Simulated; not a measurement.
The input, for the program:

```yaml
crystal:
  periodic: [false, false, false]
  atoms:
    - {symbol: O, position_ang: [0.083462, -1.138501, 0.941568]}
    - {symbol: Ge, position_ang: [-0.019270, 0.039524, -0.788603]}
    - {symbol: Si, position_ang: [0.024050, 0.611822, 1.460342]}
    - {symbol: H, position_ang: [-0.606218, -1.824495, 1.195694]}
basis:
  gaussian: {orbitals: cc-pVDZ}
magnetization: {spin_polarized: true, initial_magnetization: 1}
correlation: {method: mp2, electrons: valence}
```

```sh
$ dft run in.yaml --threads 1 --pin off --events-out ev --progress --plain --max-ram 2393MiB
```

Log:

```
685 factors; integrals over basis functions are off by at most 1.2e-3 eV
mean field evaluation 1: about -66384.8785 eV, gradient 1.9e1 eV
mean field evaluation 2: about -66384.8845 eV, gradient 1.9e1 eV
mean field evaluation 4: about -66386.5883 eV, gradient 1.9e0 eV
mean field evaluation 8: about -66386.6597 eV, gradient 2.3e-1 eV
mean field evaluation 16: about -66386.6870 eV, gradient 1.5e-6 eV
mean field evaluation 32: about -66386.6284 eV, gradient 1.1e0 eV
mean field evaluation 64: about -66386.6615 eV, gradient 3.8e-1 eV
mean field -66386.68699984 eV, -2439.6657487316 hartree, gradient 1.5e-6 eV, S^2 0.915705; 8 other end points of the search recorded, 0 dependent functions left out
15 core orbitals not correlated: weight in the atoms' cores, before any rotation towards them, 1.000 or more for the frozen orbitals, at most 0.000 for the correlated occupied ones
reference -66386.68699984 eV, -2439.6657487316 hartree; 13, 12 occupied and 36, 37 virtual orbitals, 685 factors
second order -9.45204115 eV of doubles, -0.00000000 eV of singles
Total energy: -66396.13904099 eV, -2440.0131048371 hartree
```

Ran on 1 thread of Arm Neoverse V1, shared host: 6.5 s wall, 0.2 GiB peak host memory.
